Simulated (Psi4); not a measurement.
# [AlH3]− (SMILES [AlH3-]), run twice

Aim: a single-point energy of [AlH3]− at UTPSSh-D3(BJ)/pcseg-0 (C-PCM chloroform).

Program for the calculation: Psi4 1.11.

5 further runs of the same task are left out: 5 set aside as unsound or not needed.

### Step 1. The structure to begin with

[AlH3]− has 4 atoms, charge -1, and is taken as a doublet. SMILES: `[AlH3-]`. The shape comes from GFN2-xTB, which is rough for such elements, and wasn't checked as a minimum.

Bond lengths: Al1–H2 1.684 Å, Al1–H3 1.685 Å, Al1–H4 1.685 Å. Angles: H2–Al1–H3 101.1°, H2–Al1–H4 101.1°, H3–Al1–H4 101.1°.

### Step 2. The input as first written

calc.in reads:

```
memory 1600 mb

molecule {
  -1 3
  Al
  H 1 R2
  H 1 R3 2 A3
  H 1 R4 2 A4 3 D4

  R2 = 1.684043
  R3 = 1.685121
  A3 = 101.07175
  R4 = 1.684962
  A4 = 101.06986
  D4 = -103.76603
  units angstrom
  symmetry c1
}

set reference uks
set scf_type direct
set pcm true

pcm = {
  Units = Angstrom
  Medium {
    SolverType = CPCM
    Solvent = Chloroform
  }
  Cavity {
    Type = GePol
    RadiiSet = UFF
    Scaling = False
    Area = 0.4
    Mode = Implicit
  }
}

energy_value = energy('tpssh-d3bj/pcseg-0')
```

Launch:

```console
$ psi4 calc.in calc.out -n 1
```

calc.out:

```text
Psi4 1.11 release

qcelemental.exceptions.ValidationError: Inconsistent or unspecified chg/mult: sys chg: None, frag chg: [-1.0], sys mult: None, frag mult: [3]

Printing out the relevant lines from the Psithon --> Python processed input file:
    from psi4.driver.wrapper_database import database, db, DB_RGT, DB_RXN
    from psi4.driver.wrapper_autofrag import auto_fragments
    psi4_io = core.IOManager.shared_object()
    core.set_memory_bytes(1600000000)

--> geometry("""
      -1 3
      Al
      H 1 R2
      H 1 R3 2 A3
      H 1 R4 2 A4 3 D4

!----------------------------------------------------------------------------------!
!                                                                                  !
!  Inconsistent or unspecified chg/mult: sys chg: None, frag chg: [-1.0], sys      !
!     mult: None, frag mult: [3]                                                   !
!                                                                                  !
!----------------------------------------------------------------------------------!

    Psi4 run time: 0:00:00.01
```

It took 0.83 s on 1 thread of Intel Xeon 6975P-C (Granite Rapids), shared host; peak memory 0.16 GiB.

### Step 3. Diagnosis

The program refused the input.

The telling line is `qcelemental.exceptions.ValidationError: Inconsistent or unspecified chg/mult: sys chg: None, frag chg: [-1.0], sys mult: None, frag mult: [3]`. Cause: the spin state typed doesn't suit the molecule. To mend it: multiplicity 2 in place of 3.

### Step 4. Second attempt

alh3.in reads:

```
memory 1.6 GB

molecule molecule1 {
  -1 2
  Al
  H 1 r2
  H 1 r3 2 a3
  H 1 r4 2 a4 3 d4

  r2 = 1.684043
  r3 = 1.685121
  a3 = 101.07175
  r4 = 1.684962
  a4 = 101.06986
  d4 = -103.76603
  symmetry c1
}

set {
  reference uks
  scf_type direct
  pcm true
}

pcm = {
  Units = Angstrom
  Medium {
    SolverType = CPCM
    Solvent = Chloroform
  }
  Cavity {
    Type = GePol
    RadiiSet = UFF
    Scaling = False
    Area = 0.4
    Mode = Implicit
  }
}

energy_value, wavefunction = energy("tpssh-d3bj/pcseg-0", return_wfn=True)
print_variables()
```

Launch:

```console
$ psi4 -n 1 alh3.in alh3.out
```

alh3.out:

```text
[...]
  Running in c1 symmetry.
[...]
  Nuclear repulsion =   12.860408763555887
[...]
  Multiplicity = 2
[...]
  Nalpha       = 9
  Nbeta        = 8
[...]
    Number of basis functions: 19
[...]
   @DF-UKS iter   1:  -243.96291668686749   -4.66952e-01   1.01477e-02 ADIIS/DIIS
[...]
   @UKS iter  10:  -243.99631752740422   -7.13214e-10   3.67736e-07 DIIS
[...]
   @S^2 Observed:                7.506469396E-01
[...]
    Orbital Energies [Eh]
    ---------------------
    Alpha Occupied:
       1A    -55.798180     2A     -3.938827     3A     -2.553466
       4A     -2.550769     5A     -2.550766     6A     -0.340806
       7A     -0.217058     8A     -0.217056     9A     -0.118080
    Alpha Virtual:
      10A      0.081125    11A      0.081154    12A      0.169557
      13A      0.194495    14A      0.599939    15A      0.600089
      16A      0.615109    17A      0.841666    18A      0.841852
      19A      0.872393
    Beta Occupied:
[...]
  @UKS Final Energy:  -243.99631752740422
   => Energetics <=
    Nuclear Repulsion Energy =             12.8604087635558866
    One-Electron Energy =                -367.6021642441982635
    Two-Electron Energy =                 128.7669786057726924
    DFT Exchange-Correlation Energy =     -17.9432667462022550
    Empirical Dispersion Energy =          -0.0012822719127348
    VV10 Nonlocal Energy =                  0.0000000000000000
    PCM Polarization Energy =              -0.0769916344195190
    Total Energy =                       -243.9963175274042158
[...]
 Multipole Moments:
 ------------------------------------------------------------------------------------
     Multipole            Electronic (a.u.)      Nuclear  (a.u.)        Total (a.u.)
 ------------------------------------------------------------------------------------
 L = 1.  Multiply by 2.5417464519 to convert [e a0] to [Debye]
 Dipole X            :          2.0935811           -1.4039917            0.6895894
 Dipole Y            :         -1.6432483            1.1016694           -0.5415789
 Dipole Z            :         -1.3504451            0.9064233           -0.4440218
 Magnitude           :                                                    0.9828513
[...]
```

It took 8.7 s on 1 thread of Intel Xeon 6975P-C (Granite Rapids), shared host; peak memory 0.33 GiB.

### Step 5. Results

At UTPSSh-D3(BJ)/pcseg-0 (C-PCM chloroform):

| quantity | value |
| --- | --- |
| total energy | -243.99632 Eh |
| HOMO energy (highest over α and β) | -3.21 eV |
| LUMO energy (lowest over α and β) | -1.17 eV |
| dispersion energy | -3.37 kJ/mol |
| solvent term in the energy | -202.1 kJ/mol |
| ⟨S²⟩ | 0.751 |
